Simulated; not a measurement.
A run for the program: R-BLYP/def2-TZVPPD on ClF (SMILES FCl). Files ending in .json are basis or fitting sets from the Basis Set Exchange.

Input:
```yaml
crystal:
  periodic: [false, false, false]
  atoms:
    - {symbol: F, position_ang: [0.38844905, -0.50245877, 3.96601233]}
    - {symbol: Cl, position_ang: [0.08508484, -0.09257964, 2.37571159]}
basis:
  gaussian:
    orbitals: def2-TZVPPD.json
hamiltonian:
  xc: {name: BLYP}
scf: {lower_state_search: off}
```

Program output:

```
WARN dft: RAYON_NUM_THREADS=2 ignored (pool sized by the plan → 2); use --threads N
Functional definition: BLYP
these checks for a lower state are left out or cut short: stability, starts, cluster_reference, orbital_swaps, neighbouring_geometries, increment
integrals: 0.02 GiB planned
521 factors; their error is unknown
mean field: 0.17 GiB planned
mean field evaluation 1: about -15237.8860 eV, gradient 2.8e1 eV
mean field evaluation 2: about -15229.9822 eV, gradient 7.5e1 eV
mean field evaluation 4: about -15238.9346 eV, gradient 2.2e0 eV
mean field evaluation 8: about -15238.9424 eV, gradient 2.5e-2 eV
mean field evaluation 16: about -15238.9344 eV, gradient 3.3e-6 eV
mean field -15238.93440610 eV, -560.0205101035 hartree, gradient 3.3e-6 eV, S^2 0.000000; 0 other end points of the search recorded, 0 dependent functions left out
reference -15238.93469311 eV, -560.0205206507 hartree; 13, 13 occupied and 78, 78 virtual orbitals, 521 factors
Total energy: -15238.93469311 eV, -560.0205206507 hartree
Checks for a lower state left out: stability, starts, cluster_reference, orbital_swaps, neighbouring_geometries, increment
```

Self-consistency was reached.

Cost: around 0.4 core-seconds (rough).
